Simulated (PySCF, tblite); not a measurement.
# CHO+: changes of charge, part 2 of 2

tblite 0.8.0 and PySCF 2.14.0. Atoms count from 0. The steps go on from the part before.

## (17) Single point (CHO+): wavefunction

Geometry: PBE0-D3(BJ)/def2-SVP, that of another charge or spin state.

Job settings and geometry (Å):

```
{"job": {"kind": "sp", "xc": "CCSD(T)", "basis": "aug-cc-pVTZ", "grid": 2}, "charge": 1, "multiplicity": 1}
C      0.023262     0.090331    -0.284425
O      1.013611     0.068048     0.342370
H     -0.984629    -0.278784     0.084515
```

With the program's defaults for keys left out, this is: wavefunction single point, frozen core, gas phase.

What it wrote:

```text
final grid: 27792 points
cycle   1  E = -112.7927650998  dE =  5.848e-01  |g| = 7.302e-01  |ddm| = 2.943e+00
cycle   2  E = -112.8358905464  dE = -4.313e-02  |g| = 7.763e-01  |ddm| = 1.697e+00
cycle   3  E = -112.9424595480  dE = -1.066e-01  |g| = 8.790e-02  |ddm| = 8.213e-01
cycle   4  E = -112.9440595393  dE = -1.600e-03  |g| = 2.163e-02  |ddm| = 1.306e-01
cycle   5  E = -112.9442815444  dE = -2.220e-04  |g| = 7.228e-03  |ddm| = 5.055e-02
cycle   6  E = -112.9443334674  dE = -5.192e-05  |g| = 3.677e-03  |ddm| = 2.183e-02
cycle   7  E = -112.9443543941  dE = -2.093e-05  |g| = 1.518e-03  |ddm| = 1.635e-02
cycle   8  E = -112.9443587573  dE = -4.363e-06  |g| = 5.438e-04  |ddm| = 8.724e-03
cycle   9  E = -112.9443591476  dE = -3.903e-07  |g| = 1.273e-04  |ddm| = 2.925e-03
cycle  10  E = -112.9443591570  dE = -9.396e-09  |g| = 1.796e-05  |ddm| = 4.155e-04
converged SCF energy = -112.9443591570
E(HF, exact integrals) = -112.9444360986
E(MP2) = -113.3389300189
E(CCSD) = -113.3328831625
E(CCSD(T)) = -113.3545466376
T1 diagnostic = 0.0238
```

It took 17 s on 1 thread of Intel Xeon Platinum 8375C at 2.90GHz, shared host; peak memory 1.2 GiB.

## (18) Single point (CHO radical, [CH]=O): wavefunction

Geometry: PBE0-D3(BJ)/def2-SVP.

Job settings and geometry (Å):

```
{"job": {"kind": "sp", "xc": "CCSD(T)", "basis": "aug-cc-pVTZ", "grid": 2}, "charge": 0, "multiplicity": 2}
C      0.023262     0.090331    -0.284425
O      1.013611     0.068048     0.342370
H     -0.984629    -0.278784     0.084515
```

Level: wavefunction single point, frozen core, gas phase.

What it wrote:

```text
final grid: 27792 points
cycle   1  E = -113.2885379008  dE = -3.297e-02  |g| = 8.178e-02  |ddm| = 4.743e-01
cycle   2  E = -113.2928889129  dE = -4.351e-03  |g| = 3.250e-02  |ddm| = 1.875e-01
cycle   3  E = -113.2938024620  dE = -9.135e-04  |g| = 1.562e-02  |ddm| = 5.814e-02
cycle   4  E = -113.2943157740  dE = -5.133e-04  |g| = 6.714e-03  |ddm| = 7.028e-02
cycle   5  E = -113.2943760489  dE = -6.027e-05  |g| = 4.631e-03  |ddm| = 1.272e-02
cycle   6  E = -113.2944520681  dE = -7.602e-05  |g| = 3.103e-03  |ddm| = 1.913e-02
cycle   7  E = -113.2945036120  dE = -5.154e-05  |g| = 1.746e-03  |ddm| = 2.099e-02
cycle   8  E = -113.2945198025  dE = -1.619e-05  |g| = 1.217e-03  |ddm| = 1.101e-02
cycle   9  E = -113.2945287095  dE = -8.907e-06  |g| = 8.687e-04  |ddm| = 7.863e-03
cycle  10  E = -113.2945352018  dE = -6.492e-06  |g| = 4.659e-04  |ddm| = 9.046e-03
cycle  11  E = -113.2945369853  dE = -1.784e-06  |g| = 1.662e-04  |ddm| = 5.914e-03
cycle  12  E = -113.2945371179  dE = -1.326e-07  |g| = 5.483e-05  |ddm| = 1.619e-03
cycle  13  E = -113.2945371264  dE = -8.538e-09  |g| = 2.132e-05  |ddm| = 3.359e-04
converged SCF energy = -113.2945371264
E(HF, exact integrals) = -113.2946057929
E(MP2) = -113.6683372209
E(CCSD) = -113.6745316190
E(CCSD(T)) = -113.6922479453
T1 diagnostic = 0.0315
```

It took 92 s on 1 thread of Intel Xeon Platinum 8375C at 2.90GHz, shared host; peak memory 7.6 GiB.

## (19) Changes of charge: CCSD(T)/aug-cc-pVTZ

This step combines the energies above: geometries from PBE0-D3(BJ)/def2-SVP, zero-point and thermal terms from PBE0-D3(BJ)/def2-SVP.

Job settings and geometry (Å):

```
{"job": {"kind": "rx", "dirs": [-1], "geom": {"xc": "PBE0", "basis": "def2-SVP", "d3": "d3bj", "grid": 1}, "hess": 1, "level": {"xc": "CCSD(T)", "basis": "aug-cc-pVTZ"}}, "charge": 1, "multiplicity": 1}
C      0.010289    -0.001595    -0.008279
O      1.114640    -0.013417    -0.021621
H     -1.100478     0.010286     0.005136
```

Output (the driver's rows laid out field by field):

```text
ionisation and electron attachment, CCSD(T)/aug-cc-pVTZ // PBE0-D3(BJ)/def2-SVP

row 1
  change                  reduction
  charge                  0
  multiplicity            2
  vertical_ev             6.5165
  vertical_s2             0.765
  formula                 CHO
  smiles                  [CH]=O
  kept                    yes
  pieces                  1
  point_group             Cs
  adiabatic_electronic_ev 8.0316
  adiabatic_ev            8.121
  free_energy_ev          8.1812
  s2                      0.766
  bonds_moved             0 1 1.104 1.172; 0 2 1.111 1.135
  spin_on                 0 C 0.675; 1 O 0.196; 2 H 0.129
  charge_moved            0 C -0.427; 1 O -0.348; 2 H -0.224
  vertical_back_ev        9.1893
  relaxation_parent_ev    1.1577
  relaxation_ion_ev       1.5151
  reorganisation_ev       2.6728
```

Wall time 3.5 min (1 thread of Intel Xeon Platinum 8375C at 2.90GHz, shared host); peak memory 7.6 GiB.

Energy taken up on oxidation, or given off on reduction (eV; adiabatic with zero-point energy):

| change | product | vertical | adiabatic | free energy | reorganisation | ⟨S²⟩ |
| --- | --- | --- | --- | --- | --- | --- |
| reduction (multiplicity 2) | [CH]=O | 6.52 | 8.12 | 8.18 | 2.67 | 0.77 |

On reduction to multiplicity 2 charge changes most on C0 (-0.43 e), O1 (-0.35 e), H2 (-0.22 e); the spin sits on C0 (0.68), O1 (0.20), H2 (0.13); the bond C0–O1 goes from 1.104 to 1.172 Å.

## (20) Single point (CHO+): wavefunction

Geometry: PBE0-D3(BJ)/def2-SVP.

Job settings and geometry (Å):

```
{"job": {"kind": "sp", "xc": "MP2", "basis": "aug-cc-pVTZ", "grid": 2}, "charge": 1, "multiplicity": 1}
C      0.010289    -0.001595    -0.008279
O      1.114640    -0.013417    -0.021621
H     -1.100478     0.010286     0.005136
```

Level: wavefunction single point, frozen core, gas phase.

What it wrote:

```text
final grid: 27792 points
cycle   1  E = -112.8807472017  dE =  7.016e-01  |g| = 6.908e-01  |ddm| = 3.219e+00
cycle   2  E = -112.9534090494  dE = -7.266e-02  |g| = 5.791e-01  |ddm| = 1.496e+00
cycle   3  E = -113.0097309448  dE = -5.632e-02  |g| = 8.292e-02  |ddm| = 6.449e-01
cycle   4  E = -113.0110060991  dE = -1.275e-03  |g| = 1.696e-02  |ddm| = 1.125e-01
cycle   5  E = -113.0111080212  dE = -1.019e-04  |g| = 3.566e-03  |ddm| = 3.891e-02
cycle   6  E = -113.0111136394  dE = -5.618e-06  |g| = 9.914e-04  |ddm| = 1.009e-02
cycle   7  E = -113.0111139541  dE = -3.147e-07  |g| = 1.310e-04  |ddm| = 2.362e-03
cycle   8  E = -113.0111139588  dE = -4.678e-09  |g| = 9.770e-06  |ddm| = 2.794e-04
converged SCF energy = -113.0111139588
E(HF, exact integrals) = -113.0112020144
E(MP2) = -113.3795997844
```

It took 1.7 s on 1 thread of Intel Xeon Platinum 8375C at 2.90GHz, shared host; peak memory 0.52 GiB.

## (21) Single point (CHO radical): wavefunction

Geometry: PBE0-D3(BJ)/def2-SVP, that of another charge or spin state.

Job settings and geometry (Å):

```
{"job": {"kind": "sp", "xc": "MP2", "basis": "aug-cc-pVTZ", "grid": 2}, "charge": 0, "multiplicity": 2}
C      0.010289    -0.001595    -0.008279
O      1.114640    -0.013417    -0.021621
H     -1.100478     0.010286     0.005136
```

Method: wavefunction single point, frozen core, gas phase.

What it wrote:

```text
final grid: 27792 points
cycle   1  E = -113.2387258069  dE = -2.558e-02  |g| = 7.407e-02  |ddm| = 4.148e-01
cycle   2  E = -113.2429914132  dE = -4.266e-03  |g| = 3.526e-02  |ddm| = 1.990e-01
cycle   3  E = -113.2440853233  dE = -1.094e-03  |g| = 1.779e-02  |ddm| = 6.687e-02
cycle   4  E = -113.2449850914  dE = -8.998e-04  |g| = 6.450e-03  |ddm| = 1.192e-01
cycle   5  E = -113.2450525582  dE = -6.747e-05  |g| = 4.019e-03  |ddm| = 2.152e-02
cycle   6  E = -113.2450872901  dE = -3.473e-05  |g| = 1.759e-03  |ddm| = 1.909e-02
cycle   7  E = -113.2450955617  dE = -8.272e-06  |g| = 1.156e-03  |ddm| = 6.967e-03
cycle   8  E = -113.2451009058  dE = -5.344e-06  |g| = 7.130e-04  |ddm| = 5.725e-03
cycle   9  E = -113.2451038551  dE = -2.949e-06  |g| = 3.324e-04  |ddm| = 5.508e-03
cycle  10  E = -113.2451043927  dE = -5.377e-07  |g| = 1.372e-04  |ddm| = 2.450e-03
cycle  11  E = -113.2451044610  dE = -6.831e-08  |g| = 4.439e-05  |ddm| = 9.359e-04
cycle  12  E = -113.2451044663  dE = -5.293e-09  |g| = 1.704e-05  |ddm| = 1.909e-04
converged SCF energy = -113.2451044663
E(HF, exact integrals) = -113.2451756603
E(MP2) = -113.6121151317
```

It took 2.8 s on 1 thread of Intel Xeon Platinum 8375C at 2.90GHz, shared host; peak memory 0.52 GiB.

## (22) Single point (CHO+): wavefunction

Geometry: PBE0-D3(BJ)/def2-SVP, that of another charge or spin state.

Job settings and geometry (Å):

```
{"job": {"kind": "sp", "xc": "MP2", "basis": "aug-cc-pVTZ", "grid": 2}, "charge": 1, "multiplicity": 1}
C      0.023262     0.090331    -0.284425
O      1.013611     0.068048     0.342370
H     -0.984629    -0.278784     0.084515
```

Level: wavefunction single point, frozen core, gas phase.

What it wrote:

```text
final grid: 27792 points
cycle   1  E = -112.7927650998  dE =  5.848e-01  |g| = 7.302e-01  |ddm| = 2.943e+00
cycle   2  E = -112.8358905464  dE = -4.313e-02  |g| = 7.763e-01  |ddm| = 1.697e+00
cycle   3  E = -112.9424595480  dE = -1.066e-01  |g| = 8.790e-02  |ddm| = 8.213e-01
cycle   4  E = -112.9440595393  dE = -1.600e-03  |g| = 2.163e-02  |ddm| = 1.306e-01
cycle   5  E = -112.9442815444  dE = -2.220e-04  |g| = 7.228e-03  |ddm| = 5.055e-02
cycle   6  E = -112.9443334674  dE = -5.192e-05  |g| = 3.677e-03  |ddm| = 2.183e-02
cycle   7  E = -112.9443543941  dE = -2.093e-05  |g| = 1.518e-03  |ddm| = 1.635e-02
cycle   8  E = -112.9443587573  dE = -4.363e-06  |g| = 5.438e-04  |ddm| = 8.724e-03
cycle   9  E = -112.9443591476  dE = -3.903e-07  |g| = 1.273e-04  |ddm| = 2.925e-03
cycle  10  E = -112.9443591570  dE = -9.396e-09  |g| = 1.796e-05  |ddm| = 4.155e-04
converged SCF energy = -112.9443591570
E(HF, exact integrals) = -112.9444360986
E(MP2) = -113.3389289371
```

It took 1.6 s on 1 thread of Intel Xeon Platinum 8375C at 2.90GHz, shared host; peak memory 0.52 GiB.

## (23) Single point (CHO radical, [CH]=O): wavefunction

Geometry: PBE0-D3(BJ)/def2-SVP.

Job settings and geometry (Å):

```
{"job": {"kind": "sp", "xc": "MP2", "basis": "aug-cc-pVTZ", "grid": 2}, "charge": 0, "multiplicity": 2}
C      0.023262     0.090331    -0.284425
O      1.013611     0.068048     0.342370
H     -0.984629    -0.278784     0.084515
```

Method: wavefunction single point, frozen core, gas phase.

What it wrote:

```text
final grid: 27792 points
cycle   1  E = -113.2885379008  dE = -3.297e-02  |g| = 8.178e-02  |ddm| = 4.743e-01
cycle   2  E = -113.2928889129  dE = -4.351e-03  |g| = 3.250e-02  |ddm| = 1.875e-01
cycle   3  E = -113.2938024620  dE = -9.135e-04  |g| = 1.562e-02  |ddm| = 5.814e-02
cycle   4  E = -113.2943157740  dE = -5.133e-04  |g| = 6.714e-03  |ddm| = 7.028e-02
cycle   5  E = -113.2943760489  dE = -6.027e-05  |g| = 4.631e-03  |ddm| = 1.272e-02
cycle   6  E = -113.2944520681  dE = -7.602e-05  |g| = 3.103e-03  |ddm| = 1.913e-02
cycle   7  E = -113.2945036120  dE = -5.154e-05  |g| = 1.746e-03  |ddm| = 2.099e-02
cycle   8  E = -113.2945198025  dE = -1.619e-05  |g| = 1.217e-03  |ddm| = 1.101e-02
cycle   9  E = -113.2945287095  dE = -8.907e-06  |g| = 8.687e-04  |ddm| = 7.863e-03
cycle  10  E = -113.2945352018  dE = -6.492e-06  |g| = 4.659e-04  |ddm| = 9.046e-03
cycle  11  E = -113.2945369853  dE = -1.784e-06  |g| = 1.662e-04  |ddm| = 5.914e-03
cycle  12  E = -113.2945371179  dE = -1.326e-07  |g| = 5.483e-05  |ddm| = 1.619e-03
cycle  13  E = -113.2945371264  dE = -8.538e-09  |g| = 2.132e-05  |ddm| = 3.359e-04
converged SCF energy = -113.2945371264
E(HF, exact integrals) = -113.2946057929
E(MP2) = -113.6683370043
```

It took 2.7 s on 1 thread of Intel Xeon Platinum 8375C at 2.90GHz, shared host; peak memory 0.52 GiB.

## (24) Changes of charge: MP2/aug-cc-pVTZ

This step combines the energies above: geometries from PBE0-D3(BJ)/def2-SVP, zero-point and thermal terms from PBE0-D3(BJ)/def2-SVP.

Job settings and geometry (Å):

```
{"job": {"kind": "rx", "dirs": [-1], "geom": {"xc": "PBE0", "basis": "def2-SVP", "d3": "d3bj", "grid": 1}, "hess": 1, "level": {"xc": "MP2", "basis": "aug-cc-pVTZ"}}, "charge": 1, "multiplicity": 1}
C      0.010289    -0.001595    -0.008279
O      1.114640    -0.013417    -0.021621
H     -1.100478     0.010286     0.005136
```

Output (the driver's rows laid out field by field):

```text
ionisation and electron attachment, MP2/aug-cc-pVTZ // PBE0-D3(BJ)/def2-SVP

row 1
  change                  reduction
  charge                  0
  multiplicity            2
  vertical_ev             6.3271
  vertical_s2             0.765
  formula                 CHO
  smiles                  [CH]=O
  kept                    yes
  pieces                  1
  point_group             Cs
  adiabatic_electronic_ev 7.8569
  adiabatic_ev            7.9464
  free_energy_ev          8.0066
  s2                      0.766
  bonds_moved             0 1 1.104 1.172; 0 2 1.111 1.135
  spin_on                 0 C 0.675; 1 O 0.196; 2 H 0.129
  charge_moved            0 C -0.427; 1 O -0.348; 2 H -0.224
  vertical_back_ev        8.9637
  relaxation_parent_ev    1.1067
  relaxation_ion_ev       1.5299
  reorganisation_ev       2.6366
```

Wall time 9 s (1 thread of Intel Xeon Platinum 8375C at 2.90GHz, shared host); peak memory 0.52 GiB.

Energy taken up on oxidation, or given off on reduction (eV; adiabatic with zero-point energy):

| change | product | vertical | adiabatic | free energy | reorganisation | ⟨S²⟩ |
| --- | --- | --- | --- | --- | --- | --- |
| reduction (multiplicity 2) | [CH]=O | 6.33 | 7.95 | 8.01 | 2.64 | 0.77 |

On reduction to multiplicity 2 charge changes most on C0 (-0.43 e), O1 (-0.35 e), H2 (-0.22 e); the spin sits on C0 (0.68), O1 (0.20), H2 (0.13); the bond C0–O1 goes from 1.104 to 1.172 Å.

## (25) Single point (CHO+): HF/aug-cc-pVTZ

Geometry: PBE0-D3(BJ)/def2-SVP.

Job settings and geometry (Å):

```
{"job": {"kind": "sp", "xc": "HF", "basis": "aug-cc-pVTZ", "grid": 2}, "charge": 1, "multiplicity": 1}
C      0.010289    -0.001595    -0.008279
O      1.114640    -0.013417    -0.021621
H     -1.100478     0.010286     0.005136
```

What it wrote:

```text
final grid: 27792 points
cycle   1  E = -112.8807472017  dE =  7.016e-01  |g| = 6.908e-01  |ddm| = 3.219e+00
cycle   2  E = -112.9534090494  dE = -7.266e-02  |g| = 5.791e-01  |ddm| = 1.496e+00
cycle   3  E = -113.0097309448  dE = -5.632e-02  |g| = 8.292e-02  |ddm| = 6.449e-01
cycle   4  E = -113.0110060991  dE = -1.275e-03  |g| = 1.696e-02  |ddm| = 1.125e-01
cycle   5  E = -113.0111080212  dE = -1.019e-04  |g| = 3.566e-03  |ddm| = 3.891e-02
cycle   6  E = -113.0111136394  dE = -5.618e-06  |g| = 9.914e-04  |ddm| = 1.009e-02
cycle   7  E = -113.0111139541  dE = -3.147e-07  |g| = 1.310e-04  |ddm| = 2.362e-03
cycle   8  E = -113.0111139588  dE = -4.678e-09  |g| = 9.770e-06  |ddm| = 2.794e-04
converged SCF energy = -113.0111139588
```

It took 0.24 s on 1 thread of Intel Xeon Platinum 8375C at 2.90GHz, shared host.

## (26) Single point (CHO radical): HF/aug-cc-pVTZ

Geometry: PBE0-D3(BJ)/def2-SVP, that of another charge or spin state.

Job settings and geometry (Å):

```
{"job": {"kind": "sp", "xc": "HF", "basis": "aug-cc-pVTZ", "grid": 2}, "charge": 0, "multiplicity": 2}
C      0.010289    -0.001595    -0.008279
O      1.114640    -0.013417    -0.021621
H     -1.100478     0.010286     0.005136
```

What it wrote:

```text
final grid: 27792 points
cycle   1  E = -113.2387258069  dE = -2.558e-02  |g| = 7.407e-02  |ddm| = 4.148e-01
cycle   2  E = -113.2429914132  dE = -4.266e-03  |g| = 3.526e-02  |ddm| = 1.990e-01
cycle   3  E = -113.2440853233  dE = -1.094e-03  |g| = 1.779e-02  |ddm| = 6.687e-02
cycle   4  E = -113.2449850914  dE = -8.998e-04  |g| = 6.450e-03  |ddm| = 1.192e-01
cycle   5  E = -113.2450525582  dE = -6.747e-05  |g| = 4.019e-03  |ddm| = 2.152e-02
cycle   6  E = -113.2450872901  dE = -3.473e-05  |g| = 1.759e-03  |ddm| = 1.909e-02
cycle   7  E = -113.2450955617  dE = -8.272e-06  |g| = 1.156e-03  |ddm| = 6.967e-03
cycle   8  E = -113.2451009058  dE = -5.344e-06  |g| = 7.130e-04  |ddm| = 5.725e-03
cycle   9  E = -113.2451038551  dE = -2.949e-06  |g| = 3.324e-04  |ddm| = 5.508e-03
cycle  10  E = -113.2451043927  dE = -5.377e-07  |g| = 1.372e-04  |ddm| = 2.450e-03
cycle  11  E = -113.2451044610  dE = -6.831e-08  |g| = 4.439e-05  |ddm| = 9.359e-04
cycle  12  E = -113.2451044663  dE = -5.293e-09  |g| = 1.704e-05  |ddm| = 1.909e-04
converged SCF energy = -113.2451044663
```

It took 0.37 s on 1 thread of Intel Xeon Platinum 8375C at 2.90GHz, shared host.

## (27) Single point (CHO+): HF/aug-cc-pVTZ

Geometry: PBE0-D3(BJ)/def2-SVP, that of another charge or spin state.

Job settings and geometry (Å):

```
{"job": {"kind": "sp", "xc": "HF", "basis": "aug-cc-pVTZ", "grid": 2}, "charge": 1, "multiplicity": 1}
C      0.023262     0.090331    -0.284425
O      1.013611     0.068048     0.342370
H     -0.984629    -0.278784     0.084515
```

What it wrote:

```text
final grid: 27792 points
cycle   1  E = -112.7927650998  dE =  5.848e-01  |g| = 7.302e-01  |ddm| = 2.943e+00
cycle   2  E = -112.8358905464  dE = -4.313e-02  |g| = 7.763e-01  |ddm| = 1.697e+00
cycle   3  E = -112.9424595480  dE = -1.066e-01  |g| = 8.790e-02  |ddm| = 8.213e-01
cycle   4  E = -112.9440595393  dE = -1.600e-03  |g| = 2.163e-02  |ddm| = 1.306e-01
cycle   5  E = -112.9442815444  dE = -2.220e-04  |g| = 7.228e-03  |ddm| = 5.055e-02
cycle   6  E = -112.9443334674  dE = -5.192e-05  |g| = 3.677e-03  |ddm| = 2.183e-02
cycle   7  E = -112.9443543941  dE = -2.093e-05  |g| = 1.518e-03  |ddm| = 1.635e-02
cycle   8  E = -112.9443587573  dE = -4.363e-06  |g| = 5.438e-04  |ddm| = 8.724e-03
cycle   9  E = -112.9443591476  dE = -3.903e-07  |g| = 1.273e-04  |ddm| = 2.925e-03
cycle  10  E = -112.9443591570  dE = -9.396e-09  |g| = 1.796e-05  |ddm| = 4.155e-04
converged SCF energy = -112.9443591570
```

It took 0.26 s on 1 thread of Intel Xeon Platinum 8375C at 2.90GHz, shared host.

## (28) Single point (CHO radical, [CH]=O): HF/aug-cc-pVTZ

Geometry: PBE0-D3(BJ)/def2-SVP.

Job settings and geometry (Å):

```
{"job": {"kind": "sp", "xc": "HF", "basis": "aug-cc-pVTZ", "grid": 2}, "charge": 0, "multiplicity": 2}
C      0.023262     0.090331    -0.284425
O      1.013611     0.068048     0.342370
H     -0.984629    -0.278784     0.084515
```

What it wrote:

```text
final grid: 27792 points
cycle   1  E = -113.2885379008  dE = -3.297e-02  |g| = 8.178e-02  |ddm| = 4.743e-01
cycle   2  E = -113.2928889129  dE = -4.351e-03  |g| = 3.250e-02  |ddm| = 1.875e-01
cycle   3  E = -113.2938024620  dE = -9.135e-04  |g| = 1.562e-02  |ddm| = 5.814e-02
cycle   4  E = -113.2943157740  dE = -5.133e-04  |g| = 6.714e-03  |ddm| = 7.028e-02
cycle   5  E = -113.2943760489  dE = -6.027e-05  |g| = 4.631e-03  |ddm| = 1.272e-02
cycle   6  E = -113.2944520681  dE = -7.602e-05  |g| = 3.103e-03  |ddm| = 1.913e-02
cycle   7  E = -113.2945036120  dE = -5.154e-05  |g| = 1.746e-03  |ddm| = 2.099e-02
cycle   8  E = -113.2945198025  dE = -1.619e-05  |g| = 1.217e-03  |ddm| = 1.101e-02
cycle   9  E = -113.2945287095  dE = -8.907e-06  |g| = 8.687e-04  |ddm| = 7.863e-03
cycle  10  E = -113.2945352018  dE = -6.492e-06  |g| = 4.659e-04  |ddm| = 9.046e-03
cycle  11  E = -113.2945369853  dE = -1.784e-06  |g| = 1.662e-04  |ddm| = 5.914e-03
cycle  12  E = -113.2945371179  dE = -1.326e-07  |g| = 5.483e-05  |ddm| = 1.619e-03
cycle  13  E = -113.2945371264  dE = -8.538e-09  |g| = 2.132e-05  |ddm| = 3.359e-04
converged SCF energy = -113.2945371264
```

Run time: 0.38 s. Hardware: 1 thread of Intel Xeon Platinum 8375C at 2.90GHz, shared host.

## (29) Changes of charge: HF/aug-cc-pVTZ

This step combines the energies above: geometries from PBE0-D3(BJ)/def2-SVP, zero-point and thermal terms from PBE0-D3(BJ)/def2-SVP.

Job settings and geometry (Å):

```
{"job": {"kind": "rx", "dirs": [-1], "geom": {"xc": "PBE0", "basis": "def2-SVP", "d3": "d3bj", "grid": 1}, "hess": 1, "level": {"xc": "HF", "basis": "aug-cc-pVTZ"}}, "charge": 1, "multiplicity": 1}
C      0.010289    -0.001595    -0.008279
O      1.114640    -0.013417    -0.021621
H     -1.100478     0.010286     0.005136
```

Output (the driver's rows laid out field by field):

```text
ionisation and electron attachment, HF/aug-cc-pVTZ // PBE0-D3(BJ)/def2-SVP

row 1
  change                  reduction
  charge                  0
  multiplicity            2
  vertical_ev             6.3672
  vertical_s2             0.765
  formula                 CHO
  smiles                  [CH]=O
  kept                    yes
  pieces                  1
  point_group             Cs
  adiabatic_electronic_ev 7.7123
  adiabatic_ev            7.8018
  free_energy_ev          7.862
  s2                      0.766
  bonds_moved             0 1 1.104 1.172; 0 2 1.111 1.135
  spin_on                 0 C 0.675; 1 O 0.196; 2 H 0.129
  charge_moved            0 C -0.427; 1 O -0.348; 2 H -0.224
  vertical_back_ev        9.5288
  relaxation_parent_ev    1.8165
  relaxation_ion_ev       1.3451
  reorganisation_ev       3.1616
```

Run time: 1.4 s. Hardware: 1 thread of Intel Xeon Platinum 8375C at 2.90GHz, shared host.

Energy taken up on oxidation, or given off on reduction (eV; adiabatic with zero-point energy):

| change | product | vertical | adiabatic | free energy | reorganisation | ⟨S²⟩ |
| --- | --- | --- | --- | --- | --- | --- |
| reduction (multiplicity 2) | [CH]=O | 6.37 | 7.80 | 7.86 | 3.16 | 0.77 |

On reduction to multiplicity 2 charge changes most on C0 (-0.43 e), O1 (-0.35 e), H2 (-0.22 e); the spin sits on C0 (0.68), O1 (0.20), H2 (0.13); the bond C0–O1 goes from 1.104 to 1.172 Å.

## (30) Outcome

This closing draws on all 2 parts.

```
                                                    quantity                                value
                   strongest single infrared mode (GFN2-xTB)                2285 cm⁻¹, 175 km/mol
                                zero-point energy (GFN2-xTB)                        10.0 kcal/mol
                                                 point group                                Cinfv
                        rotational constants (main isotopes)                     44.66, 44.66 GHz
energy given off on adding an electron (M06-2X/ma-def2-TZVP)  vertical 6.78 eV, adiabatic 8.25 eV
energy given off on adding an electron (CCSD(T)/aug-cc-pVTZ)  vertical 6.52 eV, adiabatic 8.12 eV
    energy given off on adding an electron (MP2/aug-cc-pVTZ)  vertical 6.33 eV, adiabatic 7.95 eV
     energy given off on adding an electron (HF/aug-cc-pVTZ)  vertical 6.37 eV, adiabatic 7.80 eV
```

No mode is imaginary among the 4: a minimum at this level. The strongest single mode, at 2285 cm⁻¹, is spread over several atoms, O1, C0, H2 among them. GFN2-xTB is a fitted tight-binding method: band positions and strengths are rough. Its intensities can rank the bands wrongly. The optimisation took 2 steps and gained 0.018 eV; among the close pairs (by a distance rule), C0–O1 changed most, from 1.091 to 1.104 Å (PBE0/def2-SVP). At M06-2X/ma-def2-TZVP, relaxation with the zero-point term after reduction moves the energy given off from 6.78 eV (vertical) to 8.25 eV (adiabatic, with zero-point energy).
